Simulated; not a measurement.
`N=C(F)CCl` + `C=O` → `O=CCCl` + `N=CF`  (formal exchange of groups at a C–C bond)

Program: an electronic-structure code. Geometries: PBE0-D4/def2-TZVP. ΔE: electronic, gas phase. CCSD(T)/CBS is the MP2 limit (def2-TZVPP, def2-QZVPP) plus CCSD(T) − MP2 in def2-TZVPP, frozen cores. This one scheme is used for every species. Functionals use def2-TZVPP. Each species was taken in one conformer, which may not be the lowest.

`N=C(F)CCl`:

```xyz
8

N    -0.051    0.178   -1.683
C     0.019   -0.452   -0.617
F     0.114   -1.787   -0.649
C     0.020   -0.017    0.818
Cl   -0.102    1.733    1.000
H    -0.119    1.176   -1.500
H    -0.822   -0.479    1.335
H     0.941   -0.352    1.295
```

`C=O`:

Z-matrix (Å, degrees):
```
C
O 1 1.195
H 1 1.109 2 122.0
H 1 1.109 2 122.0 3 -180.0
```

`O=CCCl`:

```xyz
7

O     1.247   -0.069    1.413
C     0.193   -0.190    0.861
C    -0.020    0.223   -0.575
Cl   -1.283   -0.755   -1.339
H    -0.702   -0.599    1.373
H     0.908    0.123   -1.135
H    -0.343    1.267   -0.598
```

`N=CF`:

```xyz
5

N     0.119   -0.631   -0.707
C     0.130    0.187    0.227
F     1.284    0.559    0.771
H    -0.833   -0.811   -1.012
H    -0.700    0.695    0.721
```

| level | ΔE (eV) |
| --- | --- |
| PBE-D4 | -0.10 |
| MP2/CBS(def2) | -0.07 |

**Question.** What does CCSD(T)/CBS give? (Estimate.)

**Answer.** The program gave: -0.08 eV. The listed levels differ from it by -0.02, 0.01 eV.

**Question.** What do rigid-rotor, harmonic-oscillator terms from PBE0-D4/def2-TZVP frequencies (298.15 K, 1 bar) make of the CCSD(T)/CBS value? (An estimate is asked.)

**Answer.** The program gave: ΔZPE = +0.02 eV, ΔH = -0.06 eV, ΔS = 19 J/(mol·K), ΔG = -0.12 eV.

Largest T1 diagnostic among the species: 0.015.

Leaving LDA and LC-ωPBE aside and taking each functional with its dispersion term where it has one, the values, not all of them listed here, spread over 0.02 eV, from B2PLYP to ωB97M-V. LDA lies +0.04 eV from PBE without D4. The D4 term adds +0.03 eV with B3LYP and +0.02 eV with PBE0; it sums over pairs of atoms, weighted by their polarisabilities, and B3LYP, whose exchange is more repulsive, gets the larger term.

B3LYP here is the variant with VWN-RPA as its local correlation; programs differ in this.

CCSD(T)/CBS has its own doubt, a few kJ/mol and more with outer-core shells, so smaller differences from it don't rank the levels.

Wall-clock times of runs on species here (4 to 8 atoms): PBE-D4/def2-TZVPP single point (4 runs), 0.4 to 3.2 s each; LC-wPBE/def2-TZVPP single point (3 runs), 0.8 to 3.1 s each; wB97M-V/def2-TZVPP single point (4 runs), 1.2 to 14 s each; PBE0-D4/def2-TZVP relaxation (4 runs), 4.1 to 35 s each; CCSD(T)/def2-TZVPP single point (4 runs), 1 s to 2.3 min each; CCSD(T)/def2-QZVPP single point (2 runs), 7 s to 5.7 min each. They ran on 2 threads of Arm Neoverse V1 or Arm Neoverse V2 (where recorded). Some hosts were shared, so the times are rough. The program was a development build.
